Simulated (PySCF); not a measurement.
Screening by computed properties: pick the candidate that meets the target.

Species are written as SMILES; each is one conformer at its optimised geometry, gas phase, non-relativistic unless stated; the electronic structure was computed with PySCF and density fitting.

The conformers computed, where there is a choice (atom-mapped SMILES and torsion angles):
- `[CH:1]#[C:2]/[CH:3]=[C:4](/[C:5]#[N:6])[O:7][SiH2:8][OH:9]`: C3–C4–O7–Si8 0°, C4–O7–Si8–O9 179°, H–O9–Si8–O7 180°
- `[CH:1]#[C:2][C@:3]([F:4])([CH:5]=[CH2:6])[SiH2:7][OH:8]`: C2–C3–C5–C6 133°, C2–C3–Si7–O8 -175°, H–O8–Si7–C3 40°
- `[CH:1]#[C:2][c:3]1[n:4][cH:5][c:6]([O:7][SiH3:8])[o:9]1`: C5–C6–O7–Si8 180°
- `[N:1]#[C:2]/[CH:3]=[CH:4]/[C:5](=[O:6])[SiH2:7][CH:8]=[O:9]`: C3–C4–C5–O6 -20°, C4–C5–Si7–C8 58°, C5–Si7–C8–O9 -59°
- `[CH3:1][CH:2]([CH3:3])[CH2:4][OH:5]`: C1–C2–C4–O5 62°, H–O5–C4–C2 58°
- `[CH:1]#[C:2][C@@H:3]([F:4])[CH2:5][F:6]`: C2–C3–C5–F6 155°
- `[N:1]#[C:2][Si@H:3]1[CH:4]=[C:5]([O:6][CH:7]=[O:8])[CH2:9]1`: C4–C5–O6–C7 -3°, C5–O6–C7–O8 -1°

The conformers of `N#C[C@H]1CC(=O)[SiH2]C1=O` aren't listed.

(1) Wanted: electronic spatial extent ⟨r²⟩ about the centre of nuclear charge between 1400 bohr² and 1580 bohr² (CAM-B3LYP/def2-SVPD) and HOMO energy above -9.1 eV (CAM-B3LYP/def2-SVPD), at GFN2-xTB geometries. Which candidate meets both?
A. `C#Cc1ncc(O[SiH3])o1`
B. `CC(C)CO`
C. `C#C[C@](F)(C=C)[SiH2]O`
D. `C#C/C=C(/C#N)O[SiH2]O`
E. `CC(F)(F)Cl`
F. `N#C/C=C/C(=O)[SiH2]C=O`
G. `CC#CC(F)F`

(2) Wanted: HOMO–LUMO gap between 6.9 eV and 7.2 eV (CAM-B3LYP/def2-SVPD) and lowest triplet excitation (Tamm–Dancoff) below 3 eV (TDA CAM-B3LYP/def2-SVPD), at GFN2-xTB geometries. Which candidate meets both?
A. `C#C/C=C(/C#N)O[SiH2]O`
B. `CC(F)(F)Cl`
C. `C#C[C@](F)(C=C)[SiH2]O`
D. `N#C[C@H]1CC(=O)[SiH2]C1=O`
E. `C#Cc1ncc(O[SiH3])o1`
F. `N#C/C=C/C(=O)[SiH2]C=O`
G. `CC#CC(F)F`

(3) Wanted: dipole moment below 1.3 D (CAM-B3LYP/def2-SVPD) and smallest rotational constant below 1.3 GHz (GFN2-xTB), at GFN2-xTB geometries. Which candidate meets both?
A. `CC(F)(F)Cl`
B. `CC(C)CO`
C. `C#C[C@](F)(C=C)[SiH2]O`
D. `C#C/C=C(/C#N)O[SiH2]O`
E. `CC#CC(F)F`
F. `C#C[C@@H](F)CF`
G. `N#C/C=C/C(=O)[SiH2]C=O`

(4) Wanted: static isotropic polarisability between 90 au and 94 au (CAM-B3LYP/def2-SVPD) and lowest singlet excitation below 6 eV (TDDFT CAM-B3LYP/def2-SVPD), at GFN2-xTB geometries. Which candidate meets both?
A. `C(C#CC)(F)F`
B. `N#C[C@H]1CC(=O)[SiH2]C1=O`
C. `CC(C)CO`
D. `N#C[Si@H]1C=C(OC=O)C1`
E. `N#C/C=C/C(=O)[SiH2]C=O`
F. `C#C/C=C(/C#N)O[SiH2]O`
G. `CC(F)(F)Cl`

## Answers

(1) D. Computed values:
```
               species  electronic spatial extent ⟨r²⟩ about the centre of nuclear charge  HOMO energy
            CC(F)(F)Cl                                                          466 bohr²    -10.87 eV
               CC(C)CO                                                          516 bohr²     -9.29 eV
             CC#CC(F)F                                                          744 bohr²     -9.67 eV
C#C[C@](F)(C=C)[SiH2]O                                                         1155 bohr²     -8.82 eV
 C#C/C=C(/C#N)O[SiH2]O                                                         1564 bohr²     -8.50 eV
   C#Cc1ncc(O[SiH3])o1                                                         1602 bohr²     -7.68 eV
N#C/C=C/C(=O)[SiH2]C=O                                                         1828 bohr²     -8.94 eV
```

(2) D. Computed values:
```
                  species  HOMO–LUMO gap  lowest triplet excitation (Tamm–Dancoff)
   N#C/C=C/C(=O)[SiH2]C=O        6.67 eV                                   2.25 eV
N#C[C@H]1CC(=O)[SiH2]C1=O        7.04 eV                                   2.41 eV
    C#C/C=C(/C#N)O[SiH2]O        7.43 eV                                   2.84 eV
      C#Cc1ncc(O[SiH3])o1        7.66 eV                                   3.23 eV
   C#C[C@](F)(C=C)[SiH2]O        9.33 eV                                   4.39 eV
                CC#CC(F)F       10.75 eV                                   5.30 eV
               CC(F)(F)Cl       11.92 eV                                   6.84 eV
```

(3) C. Computed values:
| species | dipole moment | smallest rotational constant |
| --- | --- | --- |
| C#C[C@](F)(C=C)[SiH2]O | 0.88 D | 1.094 GHz |
| CC(C)CO | 1.77 D | 2.682 GHz |
| CC(F)(F)Cl | 2.33 D | 3.115 GHz |
| C#C[C@@H](F)CF | 2.56 D | 1.788 GHz |
| CC#CC(F)F | 3.26 D | 1.510 GHz |
| N#C/C=C/C(=O)[SiH2]C=O | 4.81 D | 0.578 GHz |
| C#C/C=C(/C#N)O[SiH2]O | 5.65 D | 0.675 GHz |

(4) D. Computed values:
```
                  species  static isotropic polarisability  lowest singlet excitation
               CC(F)(F)Cl                          42.1 au                    7.64 eV
              C(C#CC)(F)F                          50.0 au                    6.33 eV
                  CC(C)CO                          55.5 au                    6.96 eV
N#C[C@H]1CC(=O)[SiH2]C1=O                          87.6 au                    2.94 eV
    N#C[Si@H]1C=C(OC=O)C1                          90.7 au                    5.54 eV
    C#C/C=C(/C#N)O[SiH2]O                          96.6 au                    4.88 eV
   N#C/C=C/C(=O)[SiH2]C=O                         100.4 au                    2.78 eV
```

Timing: 10 timed runs behind this (TDDFT CAM-B3LYP/def2-SVPD; inputs of 8 to 15 atoms) took 20 s to 3.6 min of wall time each (median 48 s), on one thread of various Arm Neoverse and Intel Xeon processors (where recorded). Some hosts were shared, so the times are rough.
